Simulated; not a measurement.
**Counterpoise correction, worked out**

The pair of CH₄O (SMILES CO, atoms 1–6) and CO (SMILES [C-]#[O+], atoms 7–8), both closed shells, in one local arrangement (a lower one may exist), relaxed at PBE0-D4/def2-TZVP:

C1  (-0.695, 0.019, -1.132)
O2  (0.155, 0.997, -0.585)
H3  (-1.178, 0.460, -2.005)
H4  (-1.481, -0.293, -0.432)
H5  (-0.149, -0.874, -1.463)
H6  (0.577, 0.626, 0.196)
C7  (1.241, -0.285, 2.200)
O8  (1.530, -0.650, 3.220)
(Å)

Program: an electronic-structure code. Basis: def2-TZVPPD. Cores are frozen in the correlated methods.

CCSD(T) total energies in eV:

| system | geometry | basis functions | energy |
| --- | --- | --- | --- |
| pair | pair | all | -6223.85667 |
| CH₄O | as in the pair | all (partner as ghosts) | -3144.52449 |
| CO | as in the pair | all (partner as ghosts) | -3079.25499 |
| CH₄O | as in the pair | its own | -3144.51871 |
| CO | as in the pair | its own | -3079.24494 |
| CH₄O | free (PBE0-D4 minimum) | its own | -3144.52054 |
| CO | free (PBE0-D4 minimum) | its own | -3079.24790 |

(1) Work out the interaction energy with and without the counterpoise correction, the superposition error, and the binding energy from the relaxed fragments.

No T1 diagnostic of these runs exceeds 0.020.

## Answers

(1) Without correction: -6223.85667 − (-3144.51871) − (-3079.24494) = -0.09302 eV.
With correction (each fragment in the whole basis): -6223.85667 − (-3144.52449) − (-3079.25499) = -0.07719 eV = -1.78 kcal/mol.
The superposition error is the difference, 0.01583 eV, 17 % of the uncorrected value: each fragment borrows its partner's functions.
Deformation from the free shapes: 0.00183 eV for CH₄O and 0.00296 eV for CO.
Binding energy from relaxed fragments: -0.07719 + 0.00183 + 0.00296 = -0.07240 eV = -1.67 kcal/mol (electronic, without zero-point energy; negative means bound). For comparison, the corrected interaction energy by CCSD(T) at an estimated basis limit (MP2 extrapolated from triple and quadruple zeta, plus CCSD(T) − MP2 in triple zeta) is -0.083 eV; triple zeta with the correction binds less.

For scale, one of the runs: CCSD(T)/def2-TZVPPD, 222 basis functions, launched by `dft run in.yaml --threads 4 --pin off --events-out ev --progress --plain --max-ram 9574MiB`. The run took 65 s on 4 CPU threads of an Arm Neoverse V1 (shared host), with 3.7 GiB of host memory at its peak.
